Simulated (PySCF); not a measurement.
C₅HN, SMILES C#CC#CC#N, point group C∞v.

Force field and properties: PBE0/pcSseg-1 (PySCF, grid level 2). Vibrational terms come from second-order perturbation theory with semi-diagonal cubic constants, by steps of ±0.6 along the normal coordinates of each isotopologue. The parent has the commonest isotopes.

Equilibrium geometry (Å):

```tsv
atom	x	y	z
C1	-2.3562	-0.7627	0.5796
C2	-1.2439	-0.4016	0.2785
C3	0.0059	0.0042	-0.0600
C4	1.1234	0.3670	-0.3627
C5	2.3779	0.7741	-0.7027
N6	3.4460	1.1207	-0.9922
H7	-3.3397	-1.0820	0.8458
```

(1) Give the equilibrium and ground-state rotational constants (MHz) of parent; ¹³C at 4; ¹³C at 1; ¹³C at 4, ²H at 7; ¹⁵N at 6.

(2) And its quartic centrifugal distortion constants from the harmonic force field?

A mode lies under 250 cm⁻¹, where this perturbation treatment is rough.

Answers

(1) 
```tsv
species	Be	B0	harmonic ZPE (cm⁻¹)
parent	1339.1	1339.9	8298
¹³C at 4	1337.9	1338.7	8255
¹³C at 1	1304.3	1305	8262
¹³C at 4, ²H at 7	1276.8	1277.6	7619
¹⁵N at 6	1306.2	1307	8274
```

(2) Linear top: D = 0.026 kHz.

The PySCF run behind this (7 atoms in its input) took 14 min of wall time on one thread of AMD EPYC 9R45, with a peak memory of 0.53 GiB. The host was shared, so the time is rough.
